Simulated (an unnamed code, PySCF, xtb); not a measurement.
Pair of molecules: HCl (SMILES Cl) (first 2 atoms) with HCl (SMILES Cl); geometry from B3LYP-D3(BJ)/def2-TZVP, rigid monomers moved along the line of their centres of mass till Cl1···H4 is 3.48 Å.
(charge 0, multiplicity 1):
```xyz
4

Cl     0.16152     0.47011     0.07032
H     -0.60972    -0.44580    -0.39279
Cl    -0.91225    -1.36372     4.31132
H     -0.49270    -0.71830     3.27840
```

Monomers are frozen at their geometry in the pair; levels with a basis set take the counterpoise correction.

Cores are frozen in the correlated methods. CBS: X⁻³ extrapolation of the correlation energy, Hartree–Fock from the larger set.

Run with the unnamed code with Gaussian orbitals; PySCF for the dispersion terms; xtb for the GFN methods. Values without a source in brackets are computed.

Q: What is the computed interaction energy (GFN-FF)?

A: -1.0 kcal/mol
